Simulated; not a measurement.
The input, for the program:

```yaml
crystal:
  periodic: [false, false, false]
  atoms:
    - {symbol: C, position_ang: [-0.513971, 0.000000, 0.296899]}
    - {symbol: C, position_ang: [0.482807, 0.000000, -0.371646]}
    - {symbol: H, position_ang: [0.371355, 0.000000, 0.890692]}
basis:
  gaussian: {orbitals: STO-3G}
magnetization: {spin_polarized: false, initial_magnetization: 1}
correlation: {method: fic_mrcisd_q, electrons: all, active_space: {window: {electrons: 3, orbitals: 3}, states: [{multiplicity: 3, weights: [1, 1, 1, 1, 1, 1, 1, 1, 1, 1, 1, 1, 1, 1, 1, 1, 1, 1, 1, 1, 1, 1, 1, 1, 1, 1, 1, 1, 1, 1]}]}}
```

```sh
$ dft run in.yaml --threads 1 --pin off --events-out ev --progress --plain --max-ram 2393MiB
```

(1) What does the program do with this input?

Results:

(1) Stopped by an error. The input was made wrong on purpose (impossible set of states or weights), so the run isn't a sound calculation of what was asked.
```
169 factors; integrals over basis functions are off by at most 2.4e-8 eV
mean field evaluation 1: about -2041.8998 eV, gradient 6.8e0 eV
mean field evaluation 2: about -2041.9176 eV, gradient 6.9e0 eV
mean field evaluation 4: about -2042.2046 eV, gradient 1.8e0 eV
mean field evaluation 8: about -2042.2044 eV, gradient 5.1e-1 eV
mean field evaluation 16: about -2042.4309 eV, gradient 1.1e-6 eV
mean field evaluation 32: about -2041.0452 eV, gradient 3.9e-2 eV
mean field -2042.43093357 eV, -75.0579523993 hartree, gradient 3.2e-6 eV, S^2 0.750000; 7 other end points of the search recorded, 0 dependent functions left out
reference -2042.43093357 eV, -75.0579523993 hartree; 7, 6 occupied and 4, 5 virtual orbitals, 169 factors
Error: 3 electrons in 3 orbitals have no state of multiplicity 3
```

The run behind this (3 atoms in its input) lasted 0.15 s of wall time on one thread of Intel Xeon Platinum 8259CL. The host was shared, and the program was a development build.
